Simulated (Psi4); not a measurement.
# C2F2 (SMILES FC#CF) at wB97X/cc-pVTZ

Aim: the vertical ionisation energy of C2F2 at wB97X/cc-pVTZ, from 2 runs. 

Program for the calculation: Psi4 1.11.

### Step 1. The structure to begin with

C2F2 has 4 atoms, charge 0, and is taken as a singlet. As SMILES, `FC#CF`. Geometry: relaxed at PBE0-D4/def2-TZVP.

Bond lengths: F1–C2 1.277 Å, C2–C3 1.184 Å, C3–F4 1.277 Å. Angles: F1–C2–C3 180.0°, C2–C3–F4 180.0°.

### Step 2. Energy and forces at wB97X/cc-pVTZ

c2f2.py reads:

```python
import psi4

psi4.set_memory('1600 MB')
psi4.set_num_threads(1)
psi4.set_output_file('psi4.out', False)

mol = psi4.geometry("""
F     -0.136400     0.128000     1.852800
C     -0.033700     0.030200     0.583200
C      0.061400    -0.060400    -0.593400
F      0.164100    -0.158200    -1.863000
symmetry c1
no_reorient
no_com
""")

psi4.set_options({
    'basis': 'cc-pVTZ',
    'reference': 'rks',
    'puream': True,
    'e_convergence': 1e-09,
    'd_convergence': 1e-08,
    'scf_type': 'pk',
    'dft_radial_points': 99,
    'dft_spherical_points': 590,
})

E, wfn = psi4.gradient('WB97X', molecule=mol, return_wfn=True)
psi4.oeprop(wfn, 'QUADRUPOLE', 'LOWDIN_CHARGES', 'WIBERG_LOWDIN_INDICES', title='WB97X')
print('gradient / Eh bohr^-1')
print(E.np.round(6))
print(f'energy = {wfn.energy():.10f} Eh')
```

The run is started by

```
$ python c2f2.py
```

psi4.out:

```text
Psi4 1.11 release

gradient() will perform analytic gradient computation.

   => Loading Basis Set <=

    Name: CC-PVTZ
    Role: ORBITAL
    Keyword: BASIS

         ---------------------------------------------------------
                                   SCF
                              RKS Reference
                        1 Threads,   1525 MiB Core
         ---------------------------------------------------------

  ==> Geometry <==

    Molecular point group: c1
    Full point group: C1

    Geometry (in Angstrom), charge = 0, multiplicity = 1:

       Center              X                  Y                   Z               Mass
    ------------   -----------------  -----------------  -----------------  -----------------
         F           -0.136400000000     0.128000000000     1.852800000000    18.998403162730
         C           -0.033700000000     0.030200000000     0.583200000000    12.000000000000
         C            0.061400000000    -0.060400000000    -0.593400000000    12.000000000000
         F            0.164100000000    -0.158200000000    -1.863000000000    18.998403162730

  Running in c1 symmetry.

  Rotational constants: A =    693.65885  B =      0.11938  C =      0.11936 [cm^-1]
  Rotational constants: A = 20795369.20704  B =   3579.01608  C =   3578.40022 [MHz]
  Nuclear repulsion =   95.510996951943412

  Charge       = 0
  Multiplicity = 1
  Electrons    = 30
  Nalpha       = 15
  Nbeta        = 15

  ==> Algorithm <==

  SCF Algorithm Type is PK.
  DIIS enabled.
  MOM disabled.
  Fractional occupation disabled.
  Guess Type is SAD.
  Energy threshold   = 1.00e-09
  Density threshold  = 1.00e-08
  Integral threshold = 1.00e-12

  ==> Primary Basis <==

  Basis Set: CC-PVTZ
    Blend: CC-PVTZ
    Number of shells: 40
    Number of basis functions: 120
    Number of Cartesian functions: 140
    Spherical Harmonics?: true
    Max angular momentum: 3

  ==> DFT Potential <==

   => LibXC <=

    Version 7.1.2

   => Composite Functional: WB97X <=

    wB97X Hyb-GGA Exchange-Correlation Functional

    Deriv               =              1
    GGA                 =           TRUE
    Meta                =          FALSE

    Exchange Hybrid     =           TRUE
    MP2 Hybrid          =          FALSE

   => Exchange-Correlation Functionals <=

    1.0000   wB97X range-separated functional

   => Exact (HF) Exchange <=

    0.8423            HF,LR [omega = 0.3000]
    0.1577               HF

   => LibXC Density Thresholds  <==

    XC_HYB_GGA_XC_WB97X:  1.00E-14

   => Molecular Quadrature <=

    Radial Scheme          =       TREUTLER
    Pruning Scheme         =           NONE
    Nuclear Scheme         =       TREUTLER

    Blocking Scheme        =         OCTREE
    BS radius alpha        =              1
    Pruning alpha          =              1
    Radial Points          =             99
    Spherical Points       =            590
    Total Points           =         223764
    Total Blocks           =           1712
    Max Points             =            256
    Max Functions          =            120
    Weights Tolerance      =       1.00E-15

  ==> Integral Setup <==

  Using in-core PK algorithm.
   Calculation information:
      Number of atoms:                   4
      Number of AO shells:              40
      Number of primitives:            104
      Number of atomic orbitals:       140
      Number of basis functions:       120

      Integral cutoff                 1.00e-12
      Number of threads:                 1

  Performing in-core PK
  Using 79072290 doubles for integral storage.
  We computed 295503 shell quartets total.
  Whereas there are 336610 unique shell quartets.

  Computing range-separated integrals for PK
  We computed 295503 wK shell quartets total.
  Whereas there are 336610 wK unique shell quartets.

  ==> DiskJK: Disk-Based J/K Matrices <==

    J tasked:                  Yes
    K tasked:                  Yes
    wK tasked:                 Yes
    Omega:               3.000E-01
    Memory [MiB]:             1029
    Schwarz Cutoff:          1E-12

  Cached 16.7% of DFT collocation blocks in 0.102 [GiB].

  Minimum eigenvalue in the overlap matrix is 3.3425847995E-04.
  Reciprocal condition number of the overlap matrix is 7.1336972498E-05.
    Using symmetric orthogonalization.

  ==> Pre-Iterations <==

  SCF Guess: Superposition of Atomic Densities via on-the-fly atomic UHF (no occupation information).

   -------------------------
    Irrep   Nso     Nmo
   -------------------------
     A        120     120
   -------------------------
    Total     120     120
   -------------------------

  ==> Iterations <==

                        Total Energy        Delta E     RMS |[F,P]|

   @RKS iter SAD:  -275.30037440793450   -2.75300e+02   0.00000e+00
   @RKS iter   1:  -275.73062362196458   -4.30249e-01   3.27771e-03 DIIS/ADIIS
   @RKS iter   2:  -275.77825005476495   -4.76264e-02   1.23615e-03 DIIS/ADIIS
   @RKS iter   3:  -275.78564276795834   -7.39271e-03   1.73545e-04 DIIS/ADIIS
   @RKS iter   4:  -275.78576442400976   -1.21656e-04   1.02324e-04 DIIS/ADIIS
   @RKS iter   5:  -275.78580778804059   -4.33640e-05   2.63216e-05 DIIS
   @RKS iter   6:  -275.78581077493550   -2.98689e-06   2.24052e-06 DIIS
   @RKS iter   7:  -275.78581084108833   -6.61528e-08   3.39506e-07 DIIS
   @RKS iter   8:  -275.78581084262828   -1.53995e-09   3.56254e-08 DIIS
   @RKS iter   9:  -275.78581084264999   -2.17142e-11   4.96009e-09 DIIS
  Energy and wave function converged.

  ==> Post-Iterations <==

   Electrons on quadrature grid:
      Ntotal   =   29.9999999247 ; deviation = -7.528e-08

    Orbital Energies [Eh]
    ---------------------

    Doubly Occupied:

       1A    -24.821009     2A    -24.821008     3A    -10.358906
       4A    -10.356104     5A     -1.425505     6A     -1.423939
       7A     -0.915435     8A     -0.762679     9A     -0.728515
      10A     -0.649088    11A     -0.649088    12A     -0.624755
      13A     -0.624755    14A     -0.389716    15A     -0.389716

    Virtual:

      16A      0.134145    17A      0.172232    18A      0.182349
      19A      0.182349    20A      0.351559    21A      0.361860
      22A      0.361860    23A      0.442845    24A      0.466150
      25A      0.466150    26A      0.560083    27A      0.594524
      28A      0.649466    29A      0.649466    30A      0.797107
      31A      0.881505    32A      0.881505    33A      0.937583
      34A      0.937583    35A      0.972595    36A      0.982376
      37A      0.982376    38A      1.026088    39A      1.026088
      40A      1.144406    41A      1.377201    42A      1.377201
      43A      1.388396    44A      1.608934    45A      1.899970
      46A      1.955615    47A      1.955615    48A      2.009669
      49A      2.009669    50A      2.074998    51A      2.103659
      52A      2.103659    53A      2.310913    54A      2.310913
      55A      2.409075    56A      2.556024    57A      2.556024
      58A      2.580177    59A      2.580177    60A      2.675203
      61A      2.692676    62A      2.692677    63A      2.724898
      64A      2.798041    65A      2.798041    66A      2.829041
      67A      2.829041    68A      2.859971    69A      3.002987
      70A      3.002987    71A      3.048889    72A      3.048890
      73A      3.088750    74A      3.088750    75A      3.269159
      76A      3.269159    77A      3.395336    78A      3.792845
      79A      3.792845    80A      3.940087    81A      3.940087
      82A      4.043299    83A      4.458849    84A      4.682041
      85A      4.682041    86A      4.971526    87A      4.971526
      88A      4.979330    89A      5.513430    90A      5.513430
      91A      5.603496    92A      6.398877    93A      6.747114
      94A      6.912207    95A      6.912207    96A      6.915040
      97A      6.915040    98A      7.002199    99A      7.002200
     100A      7.142620   101A      7.142621   102A      7.556835
     103A      7.556835   104A      7.609246   105A      8.089402
     106A      8.105817   107A      8.105817   108A      8.337972
     109A      8.337972   110A      8.379825   111A      8.379825
     112A      8.928674   113A      8.928674   114A      8.980583
     115A      8.980583   116A      9.121243   117A      9.378642
     118A     12.003681   119A     12.437963   120A     16.444774

    Final Occupation by Irrep:
              A
    DOCC [    15 ]
    NA   [    15 ]
    NB   [    15 ]

  @RKS Final Energy:  -275.78581084264999

   => Energetics <=

    Nuclear Repulsion Energy =             95.5109969519434117
    One-Electron Energy =                -569.3840898823381167
    Two-Electron Energy =                 220.9043791973806492
    DFT Exchange-Correlation Energy =     -22.8170971096359381
    Empirical Dispersion Energy =           0.0000000000000000
    VV10 Nonlocal Energy =                  0.0000000000000000
    Total Energy =                       -275.7858108426499939

Computation Completed

Properties will be evaluated at   0.000000,   0.000000,   0.000000 [a0]

Properties computed using the SCF density matrix

 Multipole Moments:

 ------------------------------------------------------------------------------------
     Multipole            Electronic (a.u.)      Nuclear  (a.u.)        Total (a.u.)
 ------------------------------------------------------------------------------------

 L = 1.  Multiply by 2.5417464519 to convert [e a0] to [Debye]
 Dipole X            :         -0.7851812            0.7851812            0.0000000
 Dipole Y            :          0.8560459           -0.8560459           -0.0000000
 Dipole Z            :          0.2891281           -0.2891281           -0.0000000
 Magnitude           :                                                    0.0000000

 ------------------------------------------------------------------------------------

	total time  =         13 seconds =       0.22 minutes

         ------------------------------------------------------------
                                   SCF GRAD
         ------------------------------------------------------------

  ==> Geometry <==

    Molecular point group: c1
    Full point group: C1

    Geometry (in Angstrom), charge = 0, multiplicity = 1:

       Center              X                  Y                   Z               Mass
    ------------   -----------------  -----------------  -----------------  -----------------
         F           -0.136400000000     0.128000000000     1.852800000000    18.998403162730
         C           -0.033700000000     0.030200000000     0.583200000000    12.000000000000
         C            0.061400000000    -0.060400000000    -0.593400000000    12.000000000000
         F            0.164100000000    -0.158200000000    -1.863000000000    18.998403162730

  Nuclear repulsion =   95.510996951943412

  ==> Basis Set <==

  Basis Set: CC-PVTZ
    Blend: CC-PVTZ
    Number of shells: 40
    Number of basis functions: 120
    Number of Cartesian functions: 140
    Spherical Harmonics?: true
    Max angular momentum: 3

  ==> DirectJKGrad: Integral-Direct SCF Gradients <==

    Gradient:                    1
    J tasked:                  Yes
    K tasked:                  Yes
    wK tasked:                 Yes
    Omega:               3.000E-01
    Integrals threads:           1
    Schwarz Cutoff:          1E-12

  ==> DFT Potential <==

   => LibXC <=

    Version 7.1.2

   => Composite Functional: WB97X <=

    wB97X Hyb-GGA Exchange-Correlation Functional

    Deriv               =              1
    GGA                 =           TRUE
    Meta                =          FALSE

    Exchange Hybrid     =           TRUE
    MP2 Hybrid          =          FALSE

   => Exchange-Correlation Functionals <=

    1.0000   wB97X range-separated functional

   => Exact (HF) Exchange <=

    0.8423            HF,LR [omega = 0.3000]
    0.1577               HF

   => LibXC Density Thresholds  <==

    XC_HYB_GGA_XC_WB97X:  1.00E-14

   => Molecular Quadrature <=

    Radial Scheme          =       TREUTLER
    Pruning Scheme         =           NONE
    Nuclear Scheme         =       TREUTLER

    Blocking Scheme        =         OCTREE
    BS radius alpha        =              1
    Pruning alpha          =              1
    Radial Points          =             99
    Spherical Points       =            590
    Total Points           =         223764
    Total Blocks           =           1712
    Max Points             =            256
    Max Functions          =            120
    Weights Tolerance      =       1.00E-15

  -Total Gradient:
     Atom            X                  Y                   Z
    ------   -----------------  -----------------  -----------------
       1        0.000494375352    -0.000471253024    -0.006123432242
       2       -0.001066397280     0.001017210283     0.013226175686
       3        0.001066397280    -0.001017210283    -0.013226175686
       4       -0.000494375352     0.000471253024     0.006123432241

	total time  =         15 seconds =       0.25 minutes

Properties will be evaluated at   0.000000,   0.000000,   0.000000 [a0]

Properties computed using the WB97X density matrix

 Multipole Moments:

 ------------------------------------------------------------------------------------
     Multipole            Electronic (a.u.)      Nuclear  (a.u.)        Total (a.u.)
 ------------------------------------------------------------------------------------

 L = 1.  Multiply by 2.5417464519 to convert [e a0] to [Debye]
 Dipole X            :         -0.7851812            0.7851812            0.0000000
 Dipole Y            :          0.8560459           -0.8560459           -0.0000000
 Dipole Z            :          0.2891281           -0.2891281           -0.0000000
 Magnitude           :                                                    0.0000000

 L = 2.  Multiply by 1.3450342976 to convert [e a0^2] to [Debye ang]
 Quadrupole XX       :        -16.6150807            1.5685468          -15.0465339
 Quadrupole XY       :          1.4980952           -1.4967625            0.0013328
 Quadrupole XZ       :         19.1670998          -19.1498122            0.0172875
 Quadrupole YY       :        -16.4750499            1.4286486          -15.0464013
 Quadrupole YZ       :        -18.2563375           18.2398885           -0.0164490
 Quadrupole ZZ       :       -251.9708349          236.7123402          -15.2584947
 Traceless XX        :         78.4052412          -78.3346318            0.0706094
 Traceless YY        :         78.5452719          -78.4745299            0.0707420
 Traceless ZZ        :       -156.9505131          156.8091617           -0.1413514

 ------------------------------------------------------------------------------------
  Lowdin Charges: (a.u.)
   Center  Symbol    Alpha    Beta     Spin     Total
       1     F     4.32462  4.32462  0.00000  0.35077
       2     C     3.17538  3.17538  0.00000 -0.35077
       3     C     3.17538  3.17538  0.00000 -0.35077
       4     F     4.32462  4.32462  0.00000  0.35077

  Total alpha = 15.00000, Total beta = 15.00000, Total charge = -0.00000

  Wiberg Bond Indices using Orthogonal Lowdin Orbitals:

  Irrep: 1 Size: 4 x 4

                 1                   2                   3                   4

    1     0.00000000000000     1.99317206211175     0.18194086301755     0.01586645504067
    2     1.99317206211175     0.00000000000000     3.00700889632041     0.18194086301758
    3     0.18194086301755     3.00700889632041     0.00000000000000     1.99317206211166
    4     0.01586645504067     0.18194086301758     1.99317206211166     0.00000000000000

  Atomic Valences:

 #  #
 Irrep: 1
      1:    2.190979380169968
      2:    5.182121821449742
      3:    5.182121821449620
      4:    2.190979380169916
```

The script printed:

```text
gradient / Eh bohr^-1
[[ 0.000494 -0.000471 -0.006123]
 [-0.001066  0.001017  0.013226]
 [ 0.001066 -0.001017 -0.013226]
 [-0.000494  0.000471  0.006123]]
energy = -275.7858108426 Eh
```

Wall time 29 s (1 thread of Intel Xeon 6975P-C (Granite Rapids), shared host); peak memory 0.94 GiB.

[end of part 1 of 2]
